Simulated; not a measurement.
A first try at a ladder of basis sets of CH5OSi, SMILES C[SiH2][O], using the program's Python interface.

`basis.py`
```python
'''Basis-set convergence for CH5OSi.'''

import dft as az


def main() -> None:
    system = (
        az.Crystal.molecule()
        .atom('C', [-0.503, 0.6666, -0.4003])
        .atom('Si', [0.428, -0.6613, 0.3874])
        .atom('O', [2.0033, -0.6405, -0.2337])
        .atom('H', [-0.497, 0.57, -1.5144])
        .atom('H', [-1.5865, 0.6931, -0.0361])
        .atom('H', [-0.0793, 1.7044, -0.1835])
        .atom('H', [0.4836, -0.4536, 1.8483])
        .atom('H', [-0.1569, -1.9358, 0.0764])
    )

    setup = system.calculation()
    setup = setup.functional('b3lyp')
    setup = setup.spin('collinear', total=1)
    setup = setup.charge(0.5)

    energies = {}
    for basis in ['STO-3G', '6-31G', '6-31G*', 'def2-SVP', 'def2-SVPD', 'def2-TZVP', 'def2-TZVPP']:
        r = setup.basis(gaussian=basis).run(threads=1).report
        size = r['n_frozen'] + r['n_occupied'][0] + r['n_virtual'][0]
        energies[basis] = (r['reference_energy_ev'] / 27.211386246, r['free_energy_ev'] / 27.211386246)
        print(f'{basis:14s} {size:4d} orbitals  reference {energies[basis][0]:14.6f} Ha  total {energies[basis][1]:14.6f} Ha')

    last = energies['def2-TZVPP'][1]
    for basis, (_, total) in energies.items():
        print(f'{basis:14s} lies {27.211386 * (total - last):9.4f} eV above def2-TZVPP')


if __name__ == '__main__':
    main()
```

```console
$ python basis.py
Traceback (most recent call last):
  File "basis.py", line 37, in <module>
    main()
    ~~~~^^
  File "basis.py", line 26, in main
    r = setup.basis(gaussian=basis).run(threads=1).report
        ~~~~~~~~~~~~~~~~~~~~~~~~~~~~~~~^^^^^^^^^^^
  ...
dft.RefusalError: invalid value for `total_charge`: a molecule in open space takes a whole number
$ echo $?
1
```
(Library frames cut from the traceback.)

Why does it end like this?

The fault: a molecule's charge must be whole. The change:

Script `basis.py`:
```python
'''Basis-set convergence for CH5OSi.'''

import dft as az


def main() -> None:
    system = (
        az.Crystal.molecule()
        .atom('C', [-0.503, 0.6666, -0.4003])
        .atom('Si', [0.428, -0.6613, 0.3874])
        .atom('O', [2.0033, -0.6405, -0.2337])
        .atom('H', [-0.497, 0.57, -1.5144])
        .atom('H', [-1.5865, 0.6931, -0.0361])
        .atom('H', [-0.0793, 1.7044, -0.1835])
        .atom('H', [0.4836, -0.4536, 1.8483])
        .atom('H', [-0.1569, -1.9358, 0.0764])
    )

    setup = system.calculation()
    setup = setup.functional('b3lyp')
    setup = setup.spin('collinear', total=1)

    energies = {}
    for basis in ['STO-3G', '6-31G', '6-31G*', 'def2-SVP', 'def2-SVPD', 'def2-TZVP', 'def2-TZVPP']:
        r = setup.basis(gaussian=basis).run(threads=1).report
        size = r['n_frozen'] + r['n_occupied'][0] + r['n_virtual'][0]
        energies[basis] = (r['reference_energy_ev'] / 27.211386246, r['free_energy_ev'] / 27.211386246)
        print(f'{basis:14s} {size:4d} orbitals  reference {energies[basis][0]:14.6f} Ha  total {energies[basis][1]:14.6f} Ha')

    last = energies['def2-TZVPP'][1]
    for basis, (_, total) in energies.items():
        print(f'{basis:14s} lies {27.211386 * (total - last):9.4f} eV above def2-TZVPP')


if __name__ == '__main__':
    main()
```

With that change:

`python basis.py` gives:
```text
STO-3G           24 orbitals  reference    -400.906357 Ha  total    -400.906357 Ha
6-31G            41 orbitals  reference    -405.710204 Ha  total    -405.710204 Ha
6-31G*           59 orbitals  reference    -405.783583 Ha  total    -405.783583 Ha
def2-SVP         71 orbitals  reference    -405.621241 Ha  total    -405.621241 Ha
def2-SVPD       107 orbitals  reference    -405.634357 Ha  total    -405.634357 Ha
def2-TZVP       129 orbitals  reference    -405.871549 Ha  total    -405.871549 Ha
def2-TZVPP      174 orbitals  reference    -405.873179 Ha  total    -405.873179 Ha
STO-3G         lies  135.1541 eV above def2-TZVPP
6-31G          lies    4.4348 eV above def2-TZVPP
6-31G*         lies    2.4380 eV above def2-TZVPP
def2-SVP       lies    6.8556 eV above def2-TZVPP
def2-SVPD      lies    6.4987 eV above def2-TZVPP
def2-TZVP      lies    0.0444 eV above def2-TZVPP
def2-TZVPP     lies    0.0000 eV above def2-TZVPP
```

Notes:
- The drop along the ladder measures the basis error, and is no property of the molecule.
- The geometry is a force-field or estimated start, not a minimum of this method, and the last set is no limit. Much of the fall in a total is atomic energy, which cancels in bond and reaction energies.
- The run takes the species as open-shell (spin multiplicity 2), which needn't be its ground state.
- b3lyp holds the VWN-RPA fit, as in Gaussian; the form of ORCA and Turbomole is b3lyp5.
- Totals across families of basis sets mostly measure their core functions.
- Wall time of the script: 110 s on 1 thread of Arm Neoverse V1, on a shared host, peak memory 0.54 GiB.
